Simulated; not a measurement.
A run for the program: U-wB97X-V/cc-pVTZ on NH3 (SMILES N), a point of a bond scan (R = 0.811 Å).

Input:
```yaml
crystal:
  periodic: [false, false, false]
  atoms:
    - {symbol: N, position_ang: [0.00036149, -0.00090697, 0.11164536]}
    - {symbol: H, position_ang: [-0.46838361, -0.59008444, -0.18936694]}
    - {symbol: H, position_ang: [-0.34890627, 0.87822083, -0.25226163]}
    - {symbol: H, position_ang: [0.93194570, -0.13449320, -0.26463585]}
basis:
  gaussian:
    orbitals: cc-pVTZ
hamiltonian:
  xc: {name: wB97X-V}
magnetization: {spin_polarized: true, initial_magnetization: 0}
```

Output:

```
WARN dft: RAYON_NUM_THREADS=2 ignored (pool sized by the plan → 2); use --threads N
Functional definition: wB97X-V
integrals: 0.01 GiB planned
355 factors; their error is unknown
integrals: 0.05 GiB planned
90 factors; integrals over basis functions are off by at most 5.0e-6 eV
mean field: 0.21 GiB planned
mean field evaluation 1: about -1533.6539 eV, gradient 3.4e1 eV
mean field evaluation 2: about -1534.8557 eV, gradient 2.8e1 eV
mean field evaluation 4: about -1537.5916 eV, gradient 1.6e-1 eV
mean field evaluation 8: about -1537.5879 eV, gradient 1.3e-2 eV
mean field -1537.58787417 eV, -56.5053121614 hartree, gradient 1.6e-5 eV, S^2 0.000000; 0 other end points of the search recorded, 0 dependent functions left out
reference -1537.58787311 eV, -56.5053121224 hartree; 5, 5 occupied and 67, 67 virtual orbitals, 355 factors
Total energy: -1537.58787311 eV, -56.5053121224 hartree
```

The run converged.

Cost: roughly 0.9 core-seconds.
